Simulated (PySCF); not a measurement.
TDDFT excited states: C6H5NO2

Compound: C6H5NO2.
Bonds: O1–N2 (double), N2–O3, N2–C4, C4–C5 (aromatic), C5–C6 (aromatic), C6–C7 (aromatic), C7–C8 (aromatic), C8–C9 (aromatic), C4–C9 (aromatic). Hydrogens: H10 on C5; H11 on C6; H12 on C7; H13 on C8; H14 on C9.

Method used: TDDFT wB97X-D/def2-SVPD, vertical, gas phase, core orbitals frozen in the response (PySCF 2.14.0, density-fitted response routines). Isolated species at its PBE0-D3(BJ)/def2-SVP geometry, gas phase. Torsions of this conformer, `[O:1]=[N+:2]([O-:3])[c:4]1[cH:5][cH:6][cH:7][cH:8][cH:9]1`: O1–N2–C4–C5 177°.

```
state  E (eV)  E (hartree)       f  main configurations (H = HOMO, L = LUMO)
   S1    4.08       0.1501  0.0003                 H-2→L (90%), H-2→L+2 (9%)
   S2    4.56       0.1676  0.0004                               H-3→L (90%)
   S3    4.88       0.1794   0.019                  H→L (85%), H-1→L+1 (12%)
   S4    5.22       0.1918   0.219                               H-1→L (93%)
   S5    6.29       0.2313  0.0049   H-1→L+1 (48%), H-4→L (27%), H→L+2 (13%)
   S6    6.62       0.2434   0.164   H-4→L (68%), H-1→L+1 (14%), H→L+2 (11%)
```

The lowest singlet comes at 304 nm (394 kJ/mol) in the ultraviolet; it is dark (f under 0.0005); its leading configuration is HOMO-2→LUMO (90%). The strongest level in the table is S4 at 5.22 eV (238 nm, f = 0.219). Löwdin shares by element: HOMO carbon 81% or more (atoms not listed hold the other 19%); LUMO oxygen 38%, nitrogen 24%, carbon 9% or more (atoms not listed hold the other 29%). Weighted by f, the mean energy of these states is 5.78 eV. Of the 6 states listed, 3 reach f = 0.01 and 2 stay under 0.0005. The listed states span 2.54 eV, and the widest gap between neighbours is 1.08 eV (S4 to S5). Only the lowest 6 singlets were computed, as vertical energies without vibronic structure.

The run took 72 s on Intel Xeon Platinum 8488C, one thread, shared host, and the process peaked at 1.1 GiB of memory.
